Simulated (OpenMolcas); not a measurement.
# A workflow on BH3 (borane)

Aim: the energy (HF/6-31G), then a single-point energy (FCI/6-31G), then the excited states of BH3 (borane). 

The results are computed with OpenMolcas 26.06.

**1. The structure to begin with**

BH3: 4 atoms, total charge 0, spin state singlet. As SMILES, `B`. The coordinates come from a PBE0-D4/def2-TZVP relaxation.

Bond lengths: B1–H2 1.193 Å, B1–H3 1.193 Å, B1–H4 1.193 Å. Angles: H2–B1–H3 120.0°, H2–B1–H4 120.0°, H3–B1–H4 120.0°.

**2. The energy at HF/6-31G (run 1)**

Input file step1.input:

```
* BH3 Hartree-Fock

&GATEWAY
  BasLib=$CurrDir
  Coord
  4
  angstrom
  B        0.013900      -0.015100      -0.005100
  H        0.982200       0.381700       0.568800
  H       -0.276200      -1.171800       0.043000
  H       -0.664400       0.744900      -0.626900
  Basis=6-31G
  Group=NoSym

&SEWARD

&SCF
  PrOrbitals=1 1
```

The basis set 6-31G is read from a file made from the Basis Set Exchange's data (not shown).

Launch:

```bash
$ export MOLCAS_MEM=1860
$ pymolcas step1.input > step1.log
```

The log of the run:

```text
--- Start Module: gateway ---
[...]
--- Stop Module: gateway /rc=_RC_ALL_IS_WELL_ ---
--- Start Module: seward ---
[...]
      Basis functions           15
--- Stop Module: seward /rc=_RC_ALL_IS_WELL_ ---
--- Start Module: scf ---
[...]
       Convergence after   7 Iterations
[...]
::    Total SCF energy                                -26.3767059905
[...]
      Total spin, S                                     0.0000000000
[...]
      Total electronic charge=    8.000000
      Total            charge=   -0.000000
[...]
      Dipole Moment (debye):
      Origin of the operator (angstrom)=    0.0139   -0.0151   -0.0051
                   X=  8.3317E-05               Y= -4.4495E-05               Z= -2.0161E-04           Total=  2.2264E-04
      Quadrupole Moment (debye*angstrom):
[...]
--- Stop Module: scf /rc=_RC_ALL_IS_WELL_ ---
[...]
```

It took 1.9 s on 1 thread of AMD EPYC 7R43 (Zen 3), shared host; peak memory 0.36 GiB.

**3. A single-point energy at FCI/6-31G (run 2)**

Input file step2.inp:

```
* BH3 full CI
>>> EXPORT MOLCAS_PRINT=2

&GATEWAY
 BasLib=$CurrDir
 Coord
 4
 angstrom
 B        0.013900      -0.015100      -0.005100
 H        0.982200       0.381700       0.568800
 H       -0.276200      -1.171800       0.043000
 H       -0.664400       0.744900      -0.626900
 Basis=6-31G
 Group=NoSym

&SEWARD

&RASSCF
 FileOrb=$CurrDir/step1.ScfOrb
 Spin=1
 Nactel=6 0 0
 Inactive=1
 Ras2=14
 CIRoot=3 3 1
 OrbListing=Nothing
 OrbAppear=Compact
 CIOnly
```

The basis set 6-31G is read from a file made from the Basis Set Exchange's data (not shown).

Launch:

```bash
$ export MOLCAS_MEM=1860
$ pymolcas step2.inp > step2.log
```

The log of the run:

```text
--- Start Module: gateway ---
[...]
--- Stop Module: gateway /rc=_RC_ALL_IS_WELL_ ---
--- Start Module: seward ---
[...]
      Basis functions           15
--- Stop Module: seward /rc=_RC_ALL_IS_WELL_ ---
--- Start Module: rasscf ---
[...]
      Number of active orbitals                 14
[...]
      Spin quantum number                      0.0
[...]
      Active orbitals                           14
[...]
      Number of CSFs                         41405
[...]
      Number of root(s) required                 3
[...]
      printout of CI-coefficients larger than  0.05 for root  1
      energy=     -26.449707
      conf/sym  11111111111111     Coeff  Weight
             1  22200000000000   0.97881 0.95807
            10  02220000000000  -0.05409 0.00293
[...]
      Natural orbitals and occupation numbers for root  1
      sym 1:   1.973880   1.970477   1.970476   0.008331   0.020036   0.018649   0.018648   0.005972   0.005971   0.004876
               0.000064   0.000306   0.001156   0.001157
      Natural orbitals and occupation numbers for root  2
      sym 1:   1.968836   1.944835   0.999477   0.993737   0.038485   0.010318   0.019815   0.003668   0.006573   0.005367
               0.006744   0.000493   0.000871   0.000782
      Natural orbitals and occupation numbers for root  3
      sym 1:   1.952921   1.001023   1.960068   0.993737   0.033881   0.023392   0.010287   0.003643   0.006912   0.005349
               0.006744   0.000355   0.000942   0.000747
[...]
::    RASSCF root number  1 Total energy:    -26.44970724
::    RASSCF root number  2 Total energy:    -26.22808415
::    RASSCF root number  3 Total energy:    -26.22807490
[...]
      Total electronic charge=    8.000000
      Total            charge=   -0.000000
[...]
      Dipole Moment (debye):
      Origin of the operator (angstrom)=    0.0139   -0.0151   -0.0051
                   X= -3.7974E-01               Y= -8.9463E-01               Z= -6.8176E-02           Total=  9.7427E-01
      Quadrupole Moment (debye*angstrom):
[...]
--- Stop Module: rasscf /rc=_RC_ALL_IS_WELL_ ---
[...]
```

Wall time 3.9 s (1 thread of AMD EPYC 7R43 (Zen 3), shared host); peak memory 0.36 GiB.

The roots found:

```csv
excited state,energy (eV)
1,6.031
2,6.031
```

**4. The vertical excitations at FCI/6-31G (run 3)**

Input file step3.input:

```
* BH3 full CI

&GATEWAY
  BasLib=$CurrDir
  Coord
  4
  angstrom
  B        0.013900      -0.015100      -0.005100
  H        0.982200       0.381700       0.568800
  H       -0.276200      -1.171800       0.043000
  H       -0.664400       0.744900      -0.626900
  Basis=6-31G
  Group=NoSym

&SEWARD

&RASSCF
  FileOrb=$CurrDir/step1.ScfOrb
  Spin=1
  Nactel=6 0 0
  Inactive=1
  Ras2=14
  CIRoot=4 4 1
  OrbListing=Nothing
  OrbAppear=Compact
  CIOnly

&RASSI
  NrOfJobIphs=1 all
```

The basis set 6-31G is read from a file made from the Basis Set Exchange's data (not shown).

Launch:

```bash
$ export MOLCAS_MEM=1860
$ pymolcas step3.input > step3.log
```

The log of the run:

```text
--- Start Module: gateway ---
[...]
      Basis functions           15
[...]
      Number of active orbitals                 14
[...]
      Spin quantum number                      0.0
[...]
      Active orbitals                           14
[...]
      Number of CSFs                         41405
[...]
      Number of root(s) required                 4
[...]
      printout of CI-coefficients larger than  0.05 for root  1
      energy=     -26.449707
      conf/sym  11111111111111     Coeff  Weight
             1  22200000000000  -0.97881 0.95807
            10  02220000000000   0.05409 0.00293
[...]
      Natural orbitals and occupation numbers for root  1
      sym 1:   1.973880   1.970477   1.970476   0.008331   0.020036   0.018649   0.018648   0.005972   0.005971   0.004876
               0.000064   0.000306   0.001156   0.001157
      Natural orbitals and occupation numbers for root  2
      sym 1:   1.968836   1.944835   0.999477   0.993737   0.038485   0.010318   0.019815   0.003668   0.006573   0.005367
               0.006744   0.000493   0.000871   0.000782
      Natural orbitals and occupation numbers for root  3
      sym 1:   1.952922   1.001023   1.960069   0.993737   0.033880   0.023392   0.010287   0.003643   0.006912   0.005349
               0.006744   0.000355   0.000942   0.000747
      Natural orbitals and occupation numbers for root  4
      sym 1:   1.072111   1.891783   1.891779   0.991786   0.020833   0.047207   0.047199   0.008470   0.008470   0.005310
               0.008339   0.000432   0.003140   0.003141
[...]
::    RASSCF root number  1 Total energy:    -26.44970724
::    RASSCF root number  2 Total energy:    -26.22808415
[...]
      Dipole Moment (debye):
      Origin of the operator (angstrom)=    0.0139   -0.0151   -0.0051
                   X= -1.2507E-04               Y=  1.2936E-04               Z=  2.6119E-05           Total=  1.8182E-04
      Quadrupole Moment (debye*angstrom):
[...]
::    RASSI State    1     Total energy:     -26.44970724392583
::    RASSI State    2     Total energy:     -26.22808414971431
::    RASSI State    3     Total energy:     -26.22807489906539
::    RASSI State    4     Total energy:     -25.96847639902704
[...]
  SPIN-FREE ENERGIES:
  (Shifted by EMIN (a.u.) =        -26.4497072439)
 SF State       Relative EMIN(au)   Rel lowest level(eV)    D:o, cm**(-1)
     1             0.0000000000        0.0000000000              0.0000
     2             0.2216230942        6.0306716176          48640.6469
     3             0.2216323449        6.0309233406          48642.6772
     4             0.4812308449       13.0949583940         105617.9623
[...]
```

It took 23 s on 1 thread of AMD EPYC 7R43 (Zen 3), shared host; peak memory 0.37 GiB.

The roots found:

```csv
excited state,energy (eV),strength
1,6.031,0.0000
2,6.031,0.0000
3,13.095,0.4891
```

**5. What came out**

| quantity | value |
| --- | --- |
| run 1, HF/6-31G: total energy | -26.37671 Eh |
| run 1, HF/6-31G: dipole moment | 0.00 D |
| run 1, HF/6-31G: HOMO energy | -13.48 eV |
| run 1, HF/6-31G: LUMO energy | 2.32 eV |
| run 1, HF/6-31G: HOMO–LUMO gap | 15.80 eV |
| run 2, FCI/6-31G: total energy | -26.44971 Eh |
| run 2, FCI/6-31G: dipole moment (CASSCF density) | 0.00 D |
| run 2, FCI/6-31G: lowest excitation energy within this active space | 6.03 eV |

What this shows: Mulliken charges (run 1, HF/6-31G) run from -0.08 on H2 to +0.24 on B1. The basis has no diffuse functions, so Rydberg states are missing or pushed up, and the true lowest state may lie lower. The brightest of the 3 transitions from the ground state lies at 13.09 eV (95 nm, f = 0.489); the lowest, at 6.03 eV, has f = 0.000. 
